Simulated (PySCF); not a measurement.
Species: beta-butyrolactone, C4H6O2.
SMILES: `C[C@H]1CC(=O)O1`

The closed-shell SCF was solved with PySCF and density fitting under several settings on one GFN2-xTB geometry (grid level 2 and gas phase unless stated).

| settings | basis functions | SCF cycles | E (Eh) | HOMO (eV) | LUMO (eV) | dipole (D) |
| --- | --- | --- | --- | --- | --- | --- |
| PBE0/pcSseg-1 | 132 | 14 | -306.1021 | -8.08 | 0.29 | 4.47 |
| CAM-B3LYP/def2-SVPD | 174 | 14 | -306.1333 | -9.67 | 1.06 | 4.68 |
| CAM-B3LYP/pcSseg-1, fitting basis def2-qzvpp-jkfit | 132 | 11 | -306.3127 | -9.52 | 1.50 | 4.54 |
| BLYP/3-21G, grid level 3 | 66 | 15 | -304.6712 | -5.73 | -0.13 | 3.87 |

Q: Estimate the rows for these settings: (1) HCTH407/pcSseg-1; (2) HSE06/pcSseg-1; (3) OLYP/pcSseg-1, start guess atom, fitting basis def2-universal-jkfit.

A: 
```json
{"settings": "HCTH407/pcSseg-1", "basis functions": "132", "SCF cycles": "15", "E (Eh)": "-306.4039", "HOMO (eV)": "-6.62", "LUMO (eV)": "-0.93", "dipole (D)": "4.18"}
{"settings": "HSE06/pcSseg-1", "basis functions": "132", "SCF cycles": "14", "E (Eh)": "-306.1285", "HOMO (eV)": "-7.68", "LUMO (eV)": "-0.11", "dipole (D)": "4.48"}
{"settings": "OLYP/pcSseg-1, start guess atom, fitting basis def2-universal-jkfit", "basis functions": "132", "SCF cycles": "12", "E (Eh)": "-306.3491", "HOMO (eV)": "-6.28", "LUMO (eV)": "-0.62", "dipole (D)": "4.13"}
```

Q: Over all rows, what range does the HOMO–LUMO gap span?

A: From 5.60 eV (BLYP/3-21G, grid level 3) to 11.02 eV (CAM-B3LYP/pcSseg-1, fitting basis def2-qzvpp-jkfit). The functional of the narrowest has no exact exchange, that of the widest range-separated exact exchange.

Q: And the dipole moment?

A: From 3.87 D (BLYP/3-21G, grid level 3) to 4.68 D (CAM-B3LYP/def2-SVPD); the largest is 1.21 times the smallest, and the median is 4.47 D.

Q: Compare two rows with the functional CAM-B3LYP: CAM-B3LYP/pcSseg-1, fitting basis def2-qzvpp-jkfit and CAM-B3LYP/def2-SVPD. Which energy is lower, and by how much?

A: CAM-B3LYP/pcSseg-1, fitting basis def2-qzvpp-jkfit (132 functions) lies 0.1794 Eh or 113 kcal/mol below CAM-B3LYP/def2-SVPD (174 functions). The smaller set gives the lower energy; the two sets aren't nested, so the variational bound doesn't order them by size.

Cycle counts include a coarse-grid stage where the run had one.

Cost: 7 timed runs behind this (inputs of 12 atoms) took 5.1 to 41 s of wall time each (median 14 s), on one thread of Arm Neoverse V2 (where recorded). Among them: CAM-B3LYP/pcSseg-1 NMR shielding, 12 s; HCTH407/pcSseg-1 NMR shielding, 13 s; OLYP/pcSseg-1 NMR shielding, 14 s; PBE0/pcSseg-1 NMR shielding, 16 s; HSE06/pcSseg-1 indirect spin-spin coupling, 18 s; TDDFT CAM-B3LYP/def2-SVPD, 41 s. Each time covers all that its run computed. Some hosts were shared with other jobs, which can slow a run.
